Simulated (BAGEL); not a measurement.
# HF/6-31G(d) (density fitting with cc-pvqz-jkfit, spherical functions) run of [BF2]+ (SMILES F[B+]F)

Aim: the vertical singlet–triplet gap of [BF2]+ at HF/6-31G* (density fitting with cc-pvqz-jkfit, spherical functions), from 2 runs. 

The results are computed with BAGEL 1.2.2.

4 further runs of the same task are left out: 2 that didn't finish, 2 set aside as unsound or not needed.

## Step 1: The structure to begin with

[BF2]+: 3 atoms, total charge +1, spin state singlet. As SMILES, `F[B+]F`. The shape is that of a PBE0-D4/def2-TZVP optimisation.

Bond lengths: F1–B2 1.226 Å, B2–F3 1.226 Å. Angles: F1–B2–F3 180.0°.

## Step 2: The energy at HF/6-31G(d) (density fitting with cc-pvqz-jkfit, spherical functions)

input.json reads:

```json
{ "bagel": [

{
  "title": "molecule",
  "basis": "6-31gs.json",
  "df_basis": "cc-pvqz-jkfit",
  "angstrom": true,
  "geometry": [
    { "atom": "F", "xyz": [       0.329710,       1.140520,       0.307700 ] },
    { "atom": "B", "xyz": [       0.000000,       0.000000,       0.000000 ] },
    { "atom": "F", "xyz": [      -0.329720,      -1.140520,      -0.307700 ] }
  ]
},

{ "title": "hf", "charge": 1 },

{ "title": "print", "file": "orbitals.molden", "orbitals": true }

]}
```

The basis set 6-31G* is read from a file made from the Basis Set Exchange's data (not shown).

Started as:

```
$ BAGEL_NUM_THREADS=1 BAGEL input.json > input.out
```

The program printed:

```text
* using 1 threads per process

  ===============================================================
  ===============================================================

  *** Geometry ***

  { "atom" : "F", "xyz" : [      0.623062,      2.155270,      0.581469 ] },
  { "atom" : "B", "xyz" : [      0.000000,      0.000000,      0.000000 ] },
  { "atom" : "F", "xyz" : [     -0.623080,     -2.155270,     -0.581469 ] },

  Number of auxiliary basis functions:      318

  Since a DF basis is specified, we compute 2- and 3-index integrals:
    o Being stored without compression. Storage requirement is 0.004 GB

  Number of basis functions:       42
  Number of electrons      :       23

    * METHOD: MOLECULE                             0.06

  *** RHF ***

  === Nuclear Repulsion ===
    56.3069692871

      * DIIS with orbital gradients will be used.

  === RHF iteration (6-31gs.json) ===
      0       -223.16224800          0.03737927           0.01
      1       -223.25648027          0.02361776           0.01
      2       -223.30634710          0.00157721           0.01
      3       -223.30673816          0.00038087           0.01
      4       -223.30676380          0.00008943           0.01
      5       -223.30676602          0.00000861           0.01
      6       -223.30676605          0.00000144           0.01
      7       -223.30676605          0.00000018           0.01
      8       -223.30676605          0.00000006           0.01
      9       -223.30676605          0.00000003           0.01
     10       -223.30676605          0.00000000           0.01
    * SCF iteration converged.

    * Permanent dipole moment:
           (   -0.000013,    -0.000002,    -0.000001) a.u.

    * METHOD: HF                                   0.15

    * METHOD: PRINT                                0.00

  ===============================================================
```

Run time: 0.39 s. Hardware: 1 thread of Arm Neoverse V2, shared host.

## Step 3: The triplet

job.json reads:

```json
{ "bagel" : [

{
  "title" : "molecule",
  "basis" : "6-31gs.json",
  "df_basis" : "cc-pvqz-jkfit",
  "angstrom" : true,
  "geometry" : [
    { "atom" : "F", "xyz" : [       0.329710,       1.140520,       0.307700 ] },
    { "atom" : "B", "xyz" : [       0.000000,       0.000000,       0.000000 ] },
    { "atom" : "F", "xyz" : [      -0.329720,      -1.140520,      -0.307700 ] }
  ]
},

{
  "title" : "uhf",
  "charge" : 1,
  "nopen" : 2
},

{
  "title" : "print",
  "file" : "orbitals.molden",
  "orbitals" : true
}

]}
```

The basis set 6-31G* is read from a file made from the Basis Set Exchange's data (not shown).

Started as:

```
$ BAGEL_NUM_THREADS=1 BAGEL job.json > job.out
```

The program printed:

```text
* using 1 threads per process

  ===============================================================
  ===============================================================

  *** Geometry ***

  { "atom" : "F", "xyz" : [      0.623062,      2.155270,      0.581469 ] },
  { "atom" : "B", "xyz" : [      0.000000,      0.000000,      0.000000 ] },
  { "atom" : "F", "xyz" : [     -0.623080,     -2.155270,     -0.581469 ] },

  Number of auxiliary basis functions:      318

  Since a DF basis is specified, we compute 2- and 3-index integrals:
    o Being stored without compression. Storage requirement is 0.004 GB

  Number of basis functions:       42
  Number of electrons      :       23

    * METHOD: MOLECULE                             0.06

  *** Open-shell HF ***

  === Nuclear Repulsion ===
    56.3069692871

      * DIIS with orbital gradients will be used.

  === UHF iteration (6-31gs.json) ===
      0       -222.76021807          0.04222569           0.02
      1       -222.82583443          0.01961533           0.02
      2       -222.83787283          0.01015773           0.02
      3       -222.84188813          0.00151278           0.02
      4       -222.84299069          0.00046316           0.02
      5       -222.84313705          0.00016592           0.02
      6       -222.84315761          0.00003057           0.02
      7       -222.84315828          0.00000941           0.02
      8       -222.84315836          0.00000736           0.02
      9       -222.84315836          0.00000524           0.02
     10       -222.84315836          0.00000583           0.02
     11       -222.84315835          0.00000200           0.02
     12       -222.84315835          0.00000093           0.02
     13       -222.84315835          0.00000079           0.02
     14       -222.84315835          0.00000083           0.02
     15       -222.84315835          0.00000062           0.02
     16       -222.84315835          0.00000035           0.02
     17       -222.84315835          0.00000011           0.02
     18       -222.84315835          0.00000006           0.02
     19       -222.84315835          0.00000004           0.02
     20       -222.84315835          0.00000002           0.02
     21       -222.84315835          0.00000002           0.02
     22       -222.84315835          0.00000001           0.02
     23       -222.84315835          0.00000001           0.02
     24       -222.84315835          0.00000001           0.02
     25       -222.84315835          0.00000001           0.02
     26       -222.84315835          0.00000001           0.02
    * SCF iteration converged.

    * S^2 (UHF) is 2.0846

    * Permanent dipole moment:
           (   -0.000065,    -0.000007,    -0.000001) a.u.

    * METHOD: UHF                                  0.59

    * METHOD: PRINT                                0.00

  ===============================================================
```

It took 0.83 s on 1 thread of Arm Neoverse V2, shared host.

## Step 4: Outcome

Level: HF/6-31G* (density fitting with cc-pvqz-jkfit, spherical functions).

| quantity | value |
| --- | --- |
| singlet: total energy | -223.30677 Eh |
| singlet: HOMO energy | -28.24 eV |
| singlet: LUMO energy | -4.06 eV |
| singlet: HOMO–LUMO gap | 24.18 eV |
| triplet: total energy | -222.84316 Eh |
| triplet: ⟨S²⟩ | 2.085 |
| vertical energy of the triplet above the singlet | 12.615 eV |

In words: At this shape the triplet lies 12.62 eV (291 kcal/mol) above the singlet.
